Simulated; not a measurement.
Species: C2Cl5, charge 0, multiplicity 2. It need not be the lowest isomer of its formula. SMILES: Cl[C](Cl)C(Cl)(Cl)Cl
Structure (B3LYP-D3(BJ)/def2-TZVP minimum search):
```
C
C 1 1.4945
Cl 2 1.7024 1 119.08
Cl 2 1.7024 1 119.08 3 -154.14
Cl 1 1.7828 2 110.77 3 -42.56
Cl 1 1.7828 2 110.77 3 -163.30
Cl 1 1.8242 2 109.70 3 77.07
```
Charge 0, spin multiplicity 2.


Wanted: enthalpy of formation at 298 K (from the atomisation energy, B3LYP-D3(BJ)/def2-TZVP harmonic zero-point and thermal terms from the program, and the atoms' enthalpies of formation in the G2/97 table; no spin-orbit terms, and no core term in the frozen-core levels), in eV. Correlated levels leave the core frozen unless marked. UHF or UKS for open shells. Spin-orbit coupling is left out. No relativistic terms. The coupled-cluster limit lacks core correlation, which all-electron functionals hold. CBS(X,Y): correlation extrapolated as X^-3; Hartree-Fock from the larger set. The bracket is a focal-point correction in the basis named.

| level | program | enthalpy of formation at 298 K (eV) |
|---|---|---|
| HF/STO-3G | unnamed code | 7.50 |
| HF/cc-pV(Q+d)Z | unnamed code | 8.62 |
| SVWN5/def2-TZVPD | unnamed code | -5.67 |
| revPBE-D4/def2-TZVPD | unnamed code + dftd4 | -0.81 |
| revPBE/def2-TZVPD | unnamed code | 0.27 |
| B3LYP-D4/def2-TZVPD | unnamed code + dftd4 | 0.51 |
| B3LYP/def2-TZVPD | unnamed code | 1.15 |

What does RI-MP2/CBS(cc-pV(T+d)Z,cc-pV(Q+d)Z)+[CCSD(T)-MP2]/cc-pV(D+d)Z give?

0.02 eV
